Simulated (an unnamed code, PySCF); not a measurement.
The pair A = CH4 (SMILES C) (first 5 atoms), B = C2H4 (SMILES C=C); geometry from B3LYP-D3(BJ)/def2-TZVP.
(charge 0, multiplicity 1):
| atom | x (Å) | y (Å) | z (Å) |
|---|---|---|---|
| C | 0.0112 | -0.0139 | -0.4492 |
| H | 0.5747 | 0.1408 | 0.4694 |
| H | 0.5880 | 0.3476 | -1.2996 |
| H | -0.1927 | -1.0766 | -0.5752 |
| H | -0.9306 | 0.5309 | -0.3922 |
| C | -0.5213 | 0.0190 | 3.2557 |
| C | 0.5044 | 0.0043 | 4.0937 |
| H | -0.9117 | -0.8905 | 2.8157 |
| H | -1.0121 | 0.9419 | 2.9714 |
| H | 0.8953 | 0.9147 | 4.5320 |
| H | 0.9958 | -0.9188 | 4.3765 |

Cores are frozen in the correlated methods. CBS(a, b) extrapolates the correlation energy as X⁻³ and adds the Hartree–Fock energy of set b. MP2 and its Hartree–Fock in aug-cc-pVTZ are density fitted.

The values were computed with the unnamed code; PySCF for the dispersion terms. Each number belongs to the level named beside it.

The monomers are drawn apart, rigid, along the line of their centres of mass. Counterpoise-corrected interaction energies (kcal/mol):

| level | R = 5.323 Å | R = 6.521 Å |
|---|---|---|
| PBE-D3(BJ)/def2-TZVPPD | -0.2778 | -0.0653 |
| wB97M-V/def2-TZVPPD | -0.1974 | -0.0552 |
| MP2/CBS(aug-cc-pVDZ, aug-cc-pVTZ) + ΔCCSD(T)/aug-cc-pVDZ | -0.2002 | -0.0545 |

### Question
R is the distance of the centres of mass. Find the local exponent m of E ∝ R⁻ᵐ between the two points.

### Answer

m = ln(E₁/E₂)/ln(R₂/R₁): PBE-D3(BJ)/def2-TZVPPD 7.1; wB97M-V/def2-TZVPPD 6.3; MP2/CBS(aug-cc-pVDZ, aug-cc-pVTZ) + ΔCCSD(T)/aug-cc-pVDZ 6.4. For scale, two fixed dipoles give m = 3, dipole and quadrupole 4, quadrupoles 5, and dispersion or dipole-induced dipole 6 at long range; at these distances several terms mix, and what is left of overlap and damping shifts m, so it need not match one of them.
